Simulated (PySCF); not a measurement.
Field gradients at the hydrogen positions

C4H6P (charge -1).
Geometry (GFN2-xTB, Å), atoms numbered from 1 in this order:
```
atom  x, y, z in Å
C1     2.472    0.401    0.331
C2     1.128   -0.104    0.576
C3    -0.005   -0.502    0.744
P4    -1.574   -1.150    1.094
C5    -2.483   -0.200   -0.248
H6     2.868    0.918    1.214
H7     2.467    1.110   -0.503
H8     3.161   -0.415    0.080
H9    -3.537   -0.478   -0.196
H10   -2.393    0.877   -0.096
H11   -2.099   -0.454   -1.238
```

Level: PBE0/pcSseg-1 (PySCF, non-relativistic); Q(2H) = 0.00286 b; rigid geometry, the same for H and D, with no vibrational averaging.

Problem. Tabulate Vzz, the asymmetry η and χzz = 234.96 MHz × Q × Vzz for every hydrogen position.

Solution. 
```json
{"atom": "H6", "bonded to": "C1", "bond length (Å)": "1.097", "Vzz (au)": "0.3037", "η": "0.00", "χzz (kHz)": "204"}
{"atom": "H7", "bonded to": "C1", "bond length (Å)": "1.095", "Vzz (au)": "0.3078", "η": "0.00", "χzz (kHz)": "207"}
{"atom": "H8", "bonded to": "C1", "bond length (Å)": "1.097", "Vzz (au)": "0.3036", "η": "0.00", "χzz (kHz)": "204"}
{"atom": "H9", "bonded to": "C5", "bond length (Å)": "1.091", "Vzz (au)": "0.3223", "η": "0.01", "χzz (kHz)": "217"}
{"atom": "H10", "bonded to": "C5", "bond length (Å)": "1.092", "Vzz (au)": "0.3191", "η": "0.03", "χzz (kHz)": "214"}
{"atom": "H11", "bonded to": "C5", "bond length (Å)": "1.092", "Vzz (au)": "0.3191", "η": "0.03", "χzz (kHz)": "214"}
```

Geometry: GFN2-xTB; no solvent, vibrations or thermal averaging. The pcSseg-1 basis has no diffuse functions, a weakness for an anion. The HOMO energy is positive at this level (+1.12 eV), so the outermost electrons may be held by the finite basis alone. GFN2-xTB bond lengths can be off by several hundredths of an ångström, more for odd bonds, and the gradients follow them. With a basis this small, the couplings can be 20 % off.

The run behind these numbers computed NMR shieldings as well. Time: 8.1 s of wall time; peak memory 0.58 GiB. Hardware: Arm Neoverse V2, one thread (shared host).
